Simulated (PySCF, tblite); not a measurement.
# H8N2OSi2: metal-cation adducts, part 2 of 4

tblite 0.8.0 and PySCF 2.14.0. Atoms count from 0.

### Step 10. Single point (Cu+): B3LYP-D3(BJ)/def2-TZVP

Geometry: atom.

Job settings and geometry (Å):

```
{"job": {"kind": "sp", "xc": "B3LYP", "basis": "def2-TZVP", "d3": "d3bj", "grid": 2}, "charge": 1, "multiplicity": 1}
Cu     0.000000     0.000000     0.000000
```

Output:

```text
coarse grid: 7440 points
cycle   1  E = -1637.6027698657  dE =  2.535e+00  |g| = 4.760e+00  |ddm| = 1.661e+00
cycle   2  E = -1635.1508941409  dE =  2.452e+00  |g| = 8.039e+00  |ddm| = 3.141e+00
cycle   3  E = -1639.8212068732  dE = -4.670e+00  |g| = 2.176e+00  |ddm| = 1.617e+00
cycle   4  E = -1640.2363757939  dE = -4.152e-01  |g| = 3.441e-01  |ddm| = 5.261e-01
cycle   5  E = -1640.2464094711  dE = -1.003e-02  |g| = 4.833e-02  |ddm| = 7.873e-02
cycle   6  E = -1640.2465952531  dE = -1.858e-04  |g| = 6.945e-03  |ddm| = 1.053e-02
cycle   7  E = -1640.2465991535  dE = -3.900e-06  |g| = 1.592e-04  |ddm| = 1.968e-03
final grid: 13040 points
cycle   8  E = -1640.2466086873  dE =  2.835e-09  |g| = 3.757e-04  |ddm| = 2.944e-04
cycle   9  E = -1640.2466086380  dE =  4.928e-08  |g| = 9.123e-04  |ddm| = 3.018e-04
cycle  10  E = -1640.2466086984  dE = -6.038e-08  |g| = 5.583e-06  |ddm| = 2.010e-04
cycle  11  E = -1640.2466086985  dE = -9.595e-11  |g| = 2.366e-07  |ddm| = 5.355e-05
converged SCF energy = -1640.2466086985
```

Wall time 0.47 s (1 thread of Arm Neoverse N1, shared host); peak memory 0.57 GiB.

### Step 11. Optimising the geometry with GFN2-xTB

This step treats CuH8N2OSi2+, `N[SiH](N)O[SiH3].[Cu+]`.

Job settings and geometry (Å):

```
{"job": {"kind": "relax", "xc": "GFN2-xTB", "basis": "xTB"}, "charge": 1, "multiplicity": 1}
N     -0.935500     1.596500     0.480700
Si    -0.829300    -0.087300     0.294700
N     -1.970000    -0.609700    -0.824600
O      0.607800    -0.666200    -0.338200
Si     2.241800    -0.546600    -0.119400
H     -0.997400     2.215100    -0.327800
H     -0.659300     2.088600     1.316700
H     -0.891500    -0.615500     1.717700
H     -2.956700    -0.378400    -0.708200
H     -1.867700    -1.474400    -1.325000
H      2.899600    -1.653300    -0.887300
H      2.727800     0.758500    -0.664300
H      2.621000    -0.632900     1.328900
Cu    -2.878900     1.911500     1.316400
```

Output:

```text
step      E/eV     max force
  0    -572.66869    4.653
  1    -573.04774    2.199
  2    -573.21334    1.494
  3    -573.33372    1.004
  4    -573.37090    0.724
  5    -573.43318    0.503
  6    -573.45332    0.433
  7    -573.48079    0.465
  8    -573.49758    0.430
  9    -573.51684    0.315
 10    -573.52734    0.340
 11    -573.53512    0.260
 12    -573.54119    0.253
 13    -573.54906    0.270
 14    -573.55796    0.316
 15    -573.56646    0.282
 16    -573.57299    0.223
 17    -573.57708    0.175
 18    -573.57982    0.154
 19    -573.58335    0.166
 20    -573.58831    0.262
 21    -573.59323    0.289
 22    -573.59644    0.209
 23    -573.59815    0.097
 24    -573.59937    0.108
 25    -573.60065    0.110
 26    -573.60198    0.133
 27    -573.60316    0.097
 28    -573.60438    0.096
 29    -573.60598    0.126
 30    -573.60794    0.135
 31    -573.60962    0.105
 32    -573.61076    0.076
 33    -573.61177    0.080
 34    -573.61297    0.144
 35    -573.61456    0.171
 36    -573.61619    0.126
 37    -573.61730    0.084
 38    -573.61801    0.069
 39    -573.61875    0.096
 40    -573.61974    0.120
 41    -573.62091    0.109
 42    -573.62204    0.104
 43    -573.62320    0.113
 44    -573.62456    0.123
 45    -573.62606    0.117
 46    -573.62735    0.093
 47    -573.62820    0.077
 48    -573.62885    0.078
 49    -573.62957    0.099
 50    -573.63038    0.089
 51    -573.63109    0.084
 52    -573.63165    0.064
 53    -573.63208    0.058
 54    -573.63250    0.057
 55    -573.63292    0.038
 56    -573.63322    0.041
 57    -573.63343    0.037
 58    -573.63362    0.036
 59    -573.63385    0.040
 60    -573.63410    0.038
 61    -573.63434    0.047
 62    -573.63454    0.035
 63    -573.63474    0.037
 64    -573.63493    0.033
 65    -573.63509    0.037
 66    -573.63524    0.043
 67    -573.63541    0.032
 68    -573.63567    0.043
 69    -573.63594    0.036
 70    -573.63614    0.025
 71    -573.63623    0.025
 72    -573.63628    0.024
 73    -573.63639    0.022
 74    -573.63657    0.026
 75    -573.63677    0.027
 76    -573.63689    0.018
 77    -573.63694    0.017
 78    -573.63698    0.015
 79    -573.63706    0.021
 80    -573.63721    0.031
 81    -573.63742    0.036
 82    -573.63761    0.029
 83    -573.63773    0.028
 84    -573.63780    0.024
 85    -573.63790    0.025
 86    -573.63811    0.033
 87    -573.63843    0.037
 88    -573.63873    0.031
 89    -573.63891    0.027
 90    -573.63900    0.024
 91    -573.63908    0.020
 92    -573.63921    0.028
 93    -573.63936    0.023
 94    -573.63946    0.023
 95    -573.63951    0.011
 96    -573.63952    0.009
```

Along the way: (not every step is listed)

```csv
step,energy from step 0 (eV),largest force (eV/Å)
0,0.0000,4.6529
1,-0.3791,2.1994
2,-0.5447,1.4943
3,-0.6650,1.0044
4,-0.7022,0.7242
5,-0.7645,0.5031
6,-0.7846,0.4329
7,-0.8121,0.4647
8,-0.8289,0.4305
16,-0.9043,0.2226
24,-0.9307,0.1085
32,-0.9421,0.0764
40,-0.9511,0.1195
48,-0.9602,0.0783
56,-0.9645,0.0406
64,-0.9662,0.0325
72,-0.9676,0.0236
80,-0.9685,0.0313
88,-0.9700,0.0305
91,-0.9704,0.0198
92,-0.9705,0.0278
93,-0.9707,0.0228
94,-0.9708,0.0234
95,-0.9708,0.0110
96,-0.9708,0.0089
```

Distances of close pairs at the start and the end, largest changes first:

```csv
bond,before (Å),after (Å),change (Å)
N0–Cu13,2.139,1.946,-0.193
N0–Si1,1.697,1.842,+0.144
Si1–O3,1.674,1.587,-0.086
Si1–H7,1.519,1.454,-0.065
Si4–H12,1.500,1.457,-0.043
Si4–H10,1.499,1.458,-0.041
Si4–H11,1.495,1.459,-0.036
Si1–N2,1.681,1.707,+0.026
```

The next job starts from the end point, and lists it.

### Step 12. Vibrational analysis with GFN2-xTB

Job settings and geometry (Å):

```
{"job": {"kind": "ir", "xc": "GFN2-xTB", "basis": "xTB"}, "charge": 1, "multiplicity": 1}
N     -1.268619     1.636122     0.646988
Si    -0.843398    -0.150544     0.509947
N     -1.708349    -0.613817    -0.887095
O      0.720606    -0.192194     0.242054
Si     2.286583    -0.561634    -0.179033
H     -1.118613     2.045601    -0.272770
H     -0.576461     2.069731     1.251672
H     -1.159043    -0.665576     1.832649
H     -2.714834    -0.621433    -0.904790
H     -1.353242    -1.379215    -1.438992
H      2.198998    -1.755516    -1.010598
H      2.717996     0.632267    -0.898468
H      2.945280    -0.768453     1.103616
Cu    -3.015172     2.230596     1.265173
```

Output:

```text
mode    cm-1     km/mol
  1     -18.4      0.04
  2     -12.6      0.13
  3      42.9      1.65
  4      57.7      4.53
  5      95.0      0.29
  6     140.2     10.90
  7     187.3      5.94
  8     230.3     17.99
  9     256.4     16.31
 10     395.4     28.17
 11     512.4     30.07
 12     516.1     63.80
 13     548.1    177.02
 14     588.1     44.98
 15     601.0     67.78
 16     627.1    179.93
 17     658.3    133.81
 18     677.5     72.45
 19     746.1    206.37
 20     752.4    220.64
 21     793.6    597.90
 22     805.9     32.58
 23     887.8      7.35
 24     950.9    166.10
 25    1017.5    278.12
 26    1128.4    752.13
 27    1476.9     78.22
 28    1489.9    100.61
 29    2294.0    260.62
 30    2307.4    236.57
 31    2317.8     60.13
 32    2325.0    274.24
 33    3369.0      8.33
 34    3393.2      7.99
 35    3474.3     30.79
 36    3507.1      2.53
ZPE 234.482  H(298)-E 267.071  G(298)-E 134.859 kJ/mol  S 443.44 J/(mol K)
```

The strongest bands and the atoms that carry them (share of the mass-weighted mode):

```csv
cm⁻¹,km/mol,atoms
746,206.4,"H12 52 %, H11 39 %"
752,220.6,"H10 60 %, H11 24 %, H12 10 %"
794,597.9,"H11 26 %, H12 23 %, H10 21 %"
1018,278.1,"H6 41 %, H5 38 %, N0 17 %"
1128,752.1,"O3 71 %, Si1 22 %"
2294,260.6,H11 90 %
2307,236.6,"H10 81 %, H12 11 %"
2325,274.2,"H7 80 %, H12 16 %"
```

### Step 13. Geometry optimisation at PBE0-D3(BJ)/def2-SVP

This step treats CuH8N2OSi2+, `N[SiH](N)O[SiH3].[Cu+]`.

Settings changed since step 12:

```diff
@@ -1,2 +1,2 @@
-{"job": {"kind": "ir", "xc": "GFN2-xTB", "basis": "xTB"}, "charge": 1, "multiplicity": 1}
+{"job": {"xc": "PBE0", "basis": "def2-SVP", "d3": "d3bj", "grid": 1, "kind": "geom"}, "charge": 1, "multiplicity": 1}
 N     -1.268619     1.636122     0.646988
```

Output:

```text
step   0  E = -2407.70827000  max force = 0.014815
step   1  E = -2407.71338590  max force = 0.004370
step   2  E = -2407.71394816  max force = 0.002156
step   3  E = -2407.71508526  max force = 0.007177
step   4  E = -2407.71460068  max force = 0.015640
step   5  E = -2407.71819145  max force = 0.005886
step   6  E = -2407.72439253  max force = 0.012615
step   7  E = -2407.72777795  max force = 0.011151
step   8  E = -2407.73131136  max force = 0.011562
step   9  E = -2407.60894392  max force = 0.310458
step  10  E = -2407.72249602  max force = 0.048398
step  11  E = -2407.73295307  max force = 0.014112
step  12  E = -2407.73448021  max force = 0.005281
step  13  E = -2407.73520045  max force = 0.003545
step  14  E = -2407.73560003  max force = 0.002232
step  15  E = -2407.73587189  max force = 0.001675
step  16  E = -2407.73623753  max force = 0.002251
step  17  E = -2407.73646098  max force = 0.003518
step  18  E = -2407.73664880  max force = 0.004009
step  19  E = -2407.73677543  max force = 0.002907
step  20  E = -2407.73686886  max force = 0.001059
step  21  E = -2407.73692234  max force = 0.000912
step  22  E = -2407.73695936  max force = 0.001294
step  23  E = -2407.73698132  max force = 0.001155
step  24  E = -2407.73699828  max force = 0.000425
step  25  E = -2407.73700896  max force = 0.000498
step  26  E = -2407.73702146  max force = 0.000929
step  27  E = -2407.73703777  max force = 0.000966
step  28  E = -2407.73705311  max force = 0.000719
step  29  E = -2407.73706444  max force = 0.000543
step  30  E = -2407.73707270  max force = 0.000503
step  31  E = -2407.73707861  max force = 0.000479
step  32  E = -2407.73708241  max force = 0.000185
optimisation converged
```

It took 11 min on 1 thread of Arm Neoverse N1, shared host; peak memory 0.79 GiB.

The steps of the relaxation: (the energy doesn't fall at every step)

```csv
step,energy from step 0 (eV),largest force component (eV/Å)
0,0.0000,0.7618
1,-0.1392,0.2247
2,-0.1545,0.1109
3,-0.1855,0.3691
4,-0.1723,0.8042
5,-0.2700,0.3027
6,-0.4387,0.6487
7,-0.5308,0.5734
8,-0.6270,0.5945
9,2.7028,15.9644
10,-0.3871,2.4887
11,-0.6717,0.7257
12,-0.7132,0.2716
13,-0.7328,0.1823
14,-0.7437,0.1148
15,-0.7511,0.0861
16,-0.7610,0.1158
17,-0.7671,0.1809
18,-0.7722,0.2062
19,-0.7757,0.1495
20,-0.7782,0.0545
21,-0.7797,0.0469
22,-0.7807,0.0665
23,-0.7813,0.0594
24,-0.7817,0.0219
25,-0.7820,0.0256
26,-0.7824,0.0478
27,-0.7828,0.0497
28,-0.7832,0.0370
29,-0.7835,0.0279
30,-0.7838,0.0259
31,-0.7839,0.0246
32,-0.7840,0.0095
```

Distances of close pairs at the start and the end, largest changes first:

```csv
bond,before (Å),after (Å),change (Å)
N2–Cu13,3.799,2.086,-1.713
Si1–Cu13,3.310,2.686,-0.624
N0–Cu13,1.946,2.083,+0.137
Si1–N2,1.707,1.791,+0.084
N0–Si1,1.842,1.790,-0.052
O3–Si4,1.663,1.694,+0.031
Si4–H12,1.457,1.487,+0.030
Si4–H10,1.458,1.487,+0.029
```

The end geometry stands in the next job.

```csv
at the end point,value
point group (found at 0.08 Å tolerance),C1
"rotational constants (GHz, main isotopes)","4.513, 0.675, 0.645"
```

### Step 14. Single point (CuH₈N₂OSi₂+): B3LYP-D3(BJ)/def2-TZVP

Geometry: PBE0-D3(BJ)/def2-SVP.

Job settings and geometry (Å):

```
{"job": {"kind": "sp", "xc": "B3LYP", "basis": "def2-TZVP", "d3": "d3bj", "grid": 2}, "charge": 1, "multiplicity": 1}
N     -1.232722     1.893819     0.500881
Si    -0.775897     0.165499     0.592932
N     -1.963848    -0.577276    -0.523372
O      0.712015    -0.011691    -0.003849
Si     2.277755    -0.651439    -0.101762
H     -0.529762     2.488574     0.055647
H     -1.465491     2.327862     1.396236
H     -1.038809    -0.327657     1.962113
H     -2.543362    -1.313422    -0.115493
H     -1.557871    -0.958245    -1.381182
H      2.222733    -1.808069    -1.034199
H      3.147341     0.431835    -0.624179
H      2.680935    -1.075358     1.265167
Cu    -2.818728     1.315133    -0.719112
```

Output:

```text
coarse grid: 55464 points
cycle   1  E = -2405.7695674575  dE =  3.553e+00  |g| = 5.487e+00  |ddm| = 3.861e+00
cycle   2  E = -2385.3945033490  dE =  2.038e+01  |g| = 1.170e+01  |ddm| = 1.112e+01
cycle   3  E = -2407.6643461777  dE = -2.227e+01  |g| = 3.717e+00  |ddm| = 1.046e+01
cycle   4  E = -2401.4446428112  dE =  6.220e+00  |g| = 3.890e+00  |ddm| = 5.520e+00
cycle   5  E = -2408.9478558121  dE = -7.503e+00  |g| = 1.272e+00  |ddm| = 5.374e+00
cycle   6  E = -2409.1670661309  dE = -2.192e-01  |g| = 4.759e-01  |ddm| = 7.595e-01
cycle   7  E = -2409.2114571593  dE = -4.439e-02  |g| = 2.245e-01  |ddm| = 4.718e-01
cycle   8  E = -2409.2192926171  dE = -7.835e-03  |g| = 1.023e-01  |ddm| = 1.609e-01
cycle   9  E = -2409.2212917158  dE = -1.999e-03  |g| = 3.293e-02  |ddm| = 7.529e-02
cycle  10  E = -2409.2215016569  dE = -2.099e-04  |g| = 5.670e-03  |ddm| = 2.565e-02
cycle  11  E = -2409.2215074460  dE = -5.789e-06  |g| = 1.628e-03  |ddm| = 5.313e-03
final grid: 113064 points
cycle  12  E = -2409.2214818413  dE =  2.941e-07  |g| = 2.662e-03  |ddm| = 3.223e-03
cycle  13  E = -2409.2214788383  dE =  3.003e-06  |g| = 6.501e-03  |ddm| = 3.432e-03
cycle  14  E = -2409.2214826090  dE = -3.771e-06  |g| = 9.449e-04  |ddm| = 2.141e-03
cycle  15  E = -2409.2214827277  dE = -1.187e-07  |g| = 1.816e-04  |ddm| = 5.455e-04
cycle  16  E = -2409.2214827334  dE = -5.716e-09  |g| = 1.184e-05  |ddm| = 9.545e-05
converged SCF energy = -2409.2214827334
```

Wall time 45 s (1 thread of Arm Neoverse N1, shared host); peak memory 0.89 GiB.

### Step 15. Relaxing the molecule with GFN2-xTB

This step treats GaH₈N₂OSi₂+, `N[SiH](N)O[SiH3].[Ga+]`.

Job settings and geometry (Å):

```
{"job": {"kind": "relax", "xc": "GFN2-xTB", "basis": "xTB"}, "charge": 1, "multiplicity": 1}
N     -0.935500     1.596500     0.480700
Si    -0.829300    -0.087300     0.294700
N     -1.970000    -0.609700    -0.824600
O      0.607800    -0.666200    -0.338200
Si     2.241800    -0.546600    -0.119400
H     -0.997400     2.215100    -0.327800
H     -0.659300     2.088600     1.316700
H     -0.891500    -0.615500     1.717700
H     -2.956700    -0.378400    -0.708200
H     -1.867700    -1.474400    -1.325000
H      2.899600    -1.653300    -0.887300
H      2.727800     0.758500    -0.664300
H      2.621000    -0.632900     1.328900
Ga    -2.783600     1.896200     1.275100
```

Output:

```text
step      E/eV     max force
  0    -500.71909    5.043
  1    -501.15043    1.895
  2    -501.36041    1.613
  3    -501.59519    1.265
  4    -501.69374    1.183
  5    -501.82047    0.946
  6    -501.87698    0.610
  7    -501.90080    0.361
  8    -501.91293    0.327
  9    -501.92550    0.323
 10    -501.93614    0.316
 11    -501.94606    0.364
 12    -501.95339    0.262
 13    -501.95996    0.201
 14    -501.96806    0.255
 15    -501.97740    0.243
 16    -501.98583    0.261
 17    -501.99150    0.195
 18    -501.99487    0.140
 19    -501.99705    0.124
 20    -501.99980    0.148
 21    -502.00337    0.161
 22    -502.00661    0.136
 23    -502.00843    0.084
 24    -502.00946    0.078
 25    -502.01045    0.086
 26    -502.01179    0.108
 27    -502.01340    0.116
 28    -502.01500    0.102
 29    -502.01643    0.106
 30    -502.01782    0.125
 31    -502.01930    0.115
 32    -502.02063    0.089
 33    -502.02175    0.083
 34    -502.02292    0.097
 35    -502.02433    0.140
 36    -502.02584    0.131
 37    -502.02701    0.078
 38    -502.02773    0.061
 39    -502.02835    0.079
 40    -502.02925    0.131
 41    -502.03053    0.153
 42    -502.03184    0.122
 43    -502.03276    0.078
 44    -502.03344    0.102
 45    -502.03422    0.110
 46    -502.03511    0.088
 47    -502.03601    0.094
 48    -502.03691    0.099
 49    -502.03804    0.151
 50    -502.03978    0.178
 51    -502.04206    0.159
 52    -502.04400    0.117
 53    -502.04504    0.085
 54    -502.04568    0.108
 55    -502.04644    0.098
 56    -502.04730    0.117
 57    -502.04791    0.071
 58    -502.04877    0.078
 59    -502.04949    0.072
 60    -502.05021    0.062
 61    -502.05132    0.077
 62    -502.05251    0.079
 63    -502.05352    0.064
 64    -502.05428    0.084
 65    -502.05507    0.085
 66    -502.05599    0.096
 67    -502.05751    0.077
 68    -502.05862    0.080
 69    -502.05984    0.067
 70    -502.06077    0.069
 71    -502.06134    0.072
 72    -502.06188    0.076
 73    -502.06270    0.082
 74    -502.06392    0.080
 75    -502.06613    0.063
 76    -502.06753    0.134
 77    -502.06893    0.091
 78    -502.07071    0.142
 79    -502.07307    0.086
 80    -502.07467    0.072
 81    -502.07539    0.065
 82    -502.07609    0.072
 83    -502.07739    0.111
 84    -502.08001    0.193
 85    -502.08581    0.429
 86    -502.09488    0.616
 87    -502.10651    0.843
 88    -502.11278    0.961
 89    -502.12538    1.679
 90    -502.16269    1.251
 91    -502.17960    0.662
 92    -502.20113    0.424
 93    -502.21731    0.599
 94    -502.24495    0.562
 95    -502.27048    0.545
 96    -502.28954    0.791
 97    -502.30642    0.712
 98    -502.32383    0.298
 99    -502.33750    0.235
100    -502.34874    0.249
101    -502.35398    0.223
102    -502.35743    0.145
103    -502.35885    0.142
104    -502.36016    0.102
105    -502.36209    0.150
106    -502.36415    0.144
107    -502.36745    0.181
108    -502.37024    0.137
109    -502.37243    0.189
110    -502.37418    0.089
111    -502.37560    0.087
112    -502.37637    0.090
113    -502.37693    0.052
114    -502.37727    0.048
115    -502.37751    0.031
116    -502.37767    0.029
117    -502.37781    0.028
118    -502.37795    0.034
119    -502.37809    0.031
120    -502.37821    0.027
121    -502.37830    0.026
122    -502.37838    0.023
123    -502.37847    0.026
124    -502.37856    0.018
125    -502.37863    0.019
126    -502.37868    0.018
127    -502.37873    0.020
128    -502.37879    0.017
129    -502.37885    0.020
130    -502.37893    0.032
131    -502.37904    0.037
132    -502.37917    0.032
133    -502.37930    0.027
134    -502.37944    0.033
135    -502.37962    0.046
136    -502.37992    0.070
137    -502.38031    0.086
138    -502.38065    0.064
139    -502.38085    0.034
140    -502.38095    0.032
141    -502.38108    0.032
142    -502.38127    0.049
143    -502.38152    0.049
144    -502.38173    0.037
145    -502.38185    0.035
146    -502.38192    0.025
147    -502.38200    0.022
148    -502.38206    0.016
149    -502.38213    0.014
150    -502.38216    0.015
151    -502.38221    0.017
152    -502.38226    0.020
153    -502.38230    0.022
154    -502.38235    0.022
155    -502.38241    0.025
156    -502.38249    0.025
157    -502.38257    0.024
158    -502.38265    0.025
159    -502.38274    0.021
160    -502.38284    0.029
161    -502.38297    0.034
162    -502.38313    0.036
163    -502.38340    0.058
164    -502.38386    0.067
165    -502.38457    0.089
166    -502.38545    0.098
167    -502.37900    0.511
168    -502.38631    0.077
169    -502.38658    0.043
170    -502.38716    0.041
171    -502.38545    0.263
172    -502.38782    0.041
173    -502.38826    0.044
174    -502.38768    0.277
175    -502.38929    0.053
176    -502.38995    0.052
177    -502.38934    0.306
178    -502.39133    0.050
179    -502.39214    0.054
180    -502.39260    0.271
181    -502.39426    0.072
182    -502.39525    0.070
183    -502.39553    0.336
184    -502.39743    0.054
185    -502.39822    0.096
186    -502.39744    0.332
187    -502.39938    0.069
188    -502.39986    0.073
189    -502.39948    0.241
190    -502.40066    0.069
191    -502.40077    0.046
192    -502.40128    0.073
193    -502.40151    0.093
194    -502.40187    0.076
195    -502.40234    0.067
196    -502.40267    0.073
197    -502.40300    0.065
198    -502.40369    0.135
199    -502.40472    0.217
200    -502.40635    0.188
201    -502.40908    0.271
202    -502.41086    0.355
203    -502.39585    0.514
204    -502.41815    0.152
205    -502.41967    0.179
206    -502.42209    0.164
207    -502.42319    0.109
208    -502.42447    0.139
209    -502.42503    0.107
210    -502.42598    0.102
211    -502.42672    0.120
212    -502.42755    0.111
213    -502.42827    0.087
214    -502.42903    0.052
215    -502.42975    0.069
216    -502.43051    0.094
217    -502.43135    0.094
218    -502.43214    0.055
219    -502.43262    0.050
220    -502.43298    0.043
221    -502.43317    0.044
222    -502.43335    0.039
223    -502.43360    0.038
224    -502.43396    0.053
225    -502.43430    0.046
226    -502.43453    0.034
227    -502.43464    0.030
228    -502.43471    0.029
229    -502.43477    0.021
230    -502.43481    0.016
231    -502.43483    0.010
```

Step by step: (not every step is listed)

```csv
step,energy from step 0 (eV),largest force (eV/Å)
0,0.0000,5.0430
1,-0.4313,1.8950
2,-0.6413,1.6133
3,-0.8761,1.2654
4,-0.9746,1.1828
5,-1.1014,0.9457
6,-1.1579,0.6098
7,-1.1817,0.3614
8,-1.1938,0.3271
29,-1.2973,0.1058
50,-1.3207,0.1783
71,-1.3422,0.0716
92,-1.4820,0.4241
113,-1.6578,0.0522
134,-1.6603,0.0330
155,-1.6633,0.0247
176,-1.6709,0.0516
197,-1.6839,0.0649
218,-1.7131,0.0553
226,-1.7154,0.0341
227,-1.7156,0.0297
228,-1.7156,0.0287
229,-1.7157,0.0211
230,-1.7157,0.0162
231,-1.7157,0.0098
```

Close pairs (by a distance rule), those that changed most:

```csv
bond,before (Å),after (Å),change (Å)
N0–Ga13,2.034,2.499,+0.465
Si1–N2,1.681,1.774,+0.093
Si1–O3,1.674,1.593,-0.081
N0–Si1,1.697,1.776,+0.079
Si1–H7,1.519,1.448,-0.071
Si4–H12,1.500,1.455,-0.044
Si4–H10,1.499,1.458,-0.041
Si4–H11,1.495,1.482,-0.014
```

The end geometry stands in the next job.

[end of part 2 of 4]
